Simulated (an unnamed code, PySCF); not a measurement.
This unnamed-code input computes a PBE0/def2-TZVPD energy for acetonitrile in its bent triplet state, an excited state (the ground state is a singlet with a linear C–C–N chain):

Unnamed-code input:
```yaml
crystal:
  periodic: [false, false, false]
  atoms:
    - {symbol: C, position_ang: [-1.09700735, 0.02218577, -0.07657521]}
    - {symbol: C, position_ang: [0.33441975, 0.08650174, -0.42881282]}
    - {symbol: N, position_ang: [1.27777891, -0.09409640, 0.42009836]}
    - {symbol: H, position_ang: [-1.59949817, -0.77086170, -0.63461098]}
    - {symbol: H, position_ang: [-1.18011220, -0.19946646, 1.00036048]}
    - {symbol: H, position_ang: [-1.58931638, 0.97687793, -0.27410985]}
basis:
  gaussian:
    orbitals: def2-TZVPD
hamiltonian:
  xc: {name: PBE0}
magnetization: {spin_polarized: true, initial_magnetization: 2}
output: {forces: true}
```

Q: Write the same calculation for PySCF and say what it gives.

A: 
```python
from pyscf import gto, scf, dft

mol = gto.M(
    atom='''
    C    -1.09700735    0.02218577   -0.07657521
    C     0.33441975    0.08650174   -0.42881282
    N     1.27777891   -0.09409640    0.42009836
    H    -1.59949817   -0.77086170   -0.63461098
    H    -1.18011220   -0.19946646    1.00036048
    H    -1.58931638    0.97687793   -0.27410985
    ''',
    basis='def2-tzvpd',
    charge=0,
    spin=2,
    verbose=4,
)

mf = dft.UKS(mol, xc='pbe0').density_fit(auxbasis='def2-universal-jkfit')
mf.grids.level = 3
mf.conv_tol = 1e-9
mf.max_cycle = 100
mf.max_memory = 1500
mf.kernel()
if not mf.converged:
    mf = mf.newton()
    mf.kernel(mf.make_rdm1())
for _ in range(2):
    mo, _, stable, _ = mf.stability(return_status=True)
    if stable:
        break
    mf.kernel(mf.make_rdm1(mo, mf.mo_occ))
mf.analyze()
```
It gives -132.47748 Eh, and the unnamed code -132.47744 Eh, a difference of 0.04 mEh, from the treatment of integrals and grids.
